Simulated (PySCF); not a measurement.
# Complexes of formaldehyde

Gas-phase complexes of formaldehyde, each in one structure from a short search with a few starts, optimised by PBE0-D3(BJ)/def2-SVPD; other ways of binding may lie lower. Energies in kcal/mol, wB97M-D3(BJ)/def2-SVPD, counterpoise-corrected (PySCF): interaction is complex less parts frozen as they stand in it, binding adds what it costs to deform them. Contacts are written partner···formaldehyde; electrostatic, Pauli and orbital are terms of the uncorrected same energy, whose rest is dispersion or correlation.

2 other partners are left out, for which the search missed the form known or expected to bind best.

Frequency runs check only 6 of the 7 structures; an imaginary mode is left, so that the point isn't a minimum, in the complex with fluoroform (36i cm⁻¹). 2 further partners within 0.25 kcal/mol of a listed one are not ranked.

(1) Order these partners of formaldehyde by binding energy, strongest first: phosphorus trifluoride, fluoroform, dimethyl ether, sulfur trioxide, aluminium trifluoride, aluminium trichloride, bromotrifluoromethane.

Answers

(1) aluminium trifluoride (-30.3), aluminium trichloride (-27.4), sulfur trioxide (-11.0), phosphorus trifluoride (-4.7), dimethyl ether (-4.2), fluoroform (-3.3), bromotrifluoromethane (-2.9).
```json
{"partner": "aluminium trifluoride", "contact": "Al···O", "distance (Å)": "1.95", "binding": "-30.3", "interaction": "-36.2", "electrostatic": "-50.2", "Pauli": "44.0", "orbital": "-29.8"}
{"partner": "aluminium trichloride", "contact": "Al···O", "distance (Å)": "1.96", "binding": "-27.4", "interaction": "-33.6", "electrostatic": "-53.5", "Pauli": "55.9", "orbital": "-35.3"}
{"partner": "sulfur trioxide", "contact": "S···O", "distance (Å)": "2.25", "binding": "-11.0", "interaction": "-13.3", "electrostatic": "-32.2", "Pauli": "44.3", "orbital": "-25.1"}
{"partner": "phosphorus trifluoride", "contact": "P···O", "distance (Å)": "2.78", "binding": "-4.7", "interaction": "-4.8", "electrostatic": "-9.7", "Pauli": "10.2", "orbital": "-4.7"}
{"partner": "dimethyl ether", "contact": "O···C", "distance (Å)": "2.63", "binding": "-4.2", "interaction": "-4.2", "electrostatic": "-7.6", "Pauli": "8.7", "orbital": "-4.1"}
{"partner": "fluoroform", "contact": "H···O", "distance (Å)": "2.24", "binding": "-3.3", "interaction": "-3.3", "electrostatic": "-4.6", "Pauli": "3.2", "orbital": "-1.7"}
{"partner": "bromotrifluoromethane", "contact": "Br···O", "distance (Å)": "2.93", "binding": "-2.9", "interaction": "-2.9", "electrostatic": "-5.3", "Pauli": "5.3", "orbital": "-2.5"}
```

Run times: 15 timed runs behind this (inputs of 8 to 13 atoms) took 20 s to 31 min of wall time each (median 53 s), on one thread of various Arm Neoverse and Intel Xeon processors. The hosts were shared with other jobs, which can slow a run.
